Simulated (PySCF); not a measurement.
**Spin-orbit coupling and the electron affinity along the halogens**

Two-component X2C-1e calculated with PySCF 2.14: MP2 on generalised Hartree-Fock spinors (GMP2), with spin-orbit coupling off and on (screened by Boettger's factors); no Breit or QED terms. Values in eV; the references (photodetachment measurements) lie between the lowest levels. Elements whose determinants are no pure J levels are left out.

```json
{"element": "F (x2c-TZVPall-2c with one added diffuse shell each of s, p, d type, 1s2 frozen)", "configurations": "[Ne] → [He] 2s2 2p5", "spin-free": "3.586", "with spin-orbit": "3.567", "shift": "-0.018", "reference": "3.401"}
{"element": "Cl (x2c-TZVPall-2c with one added diffuse shell each of s, p type, [Ne] frozen)", "configurations": "[Ar] → [Ne] 3s2 3p5", "spin-free": "3.503", "with spin-orbit": "3.464", "shift": "-0.038", "reference": "3.613"}
{"element": "Br (x2c-TZVPall-2c with one added diffuse shell each of s, p, d type, [Ne] frozen)", "configurations": "[Kr] → [Ar] 3d10 4s2 4p5", "spin-free": "3.404", "with spin-orbit": "3.255", "shift": "-0.150", "reference": "3.364"}
{"element": "I (x2c-TZVPall-2c with one added diffuse shell each of s, p, d, f type, [Ar] 3d10 frozen)", "configurations": "[Xe] → [Kr] 4d10 5s2 5p5", "spin-free": "3.269", "with spin-orbit": "2.974", "shift": "-0.295", "reference": "3.059"}
{"element": "At (x2c-TZVPall-2c with one added diffuse shell each of s, p, d, f type, [Kr] 4d10 4f14 frozen)", "configurations": "[Rn] → [Xe] 4f14 5d10 6s2 6p5", "spin-free": "3.069", "with spin-orbit": "2.337", "shift": "-0.732", "reference": "2.416"}
```

The largest shift is at At, -0.732 eV, where spin-orbit coupling lowers the species with fewer electrons by more than the one with more (starting occupations closed and 6p1/2^2 6p3/2^3).

What remains against the references is mostly the basis and correlation beyond MP2.
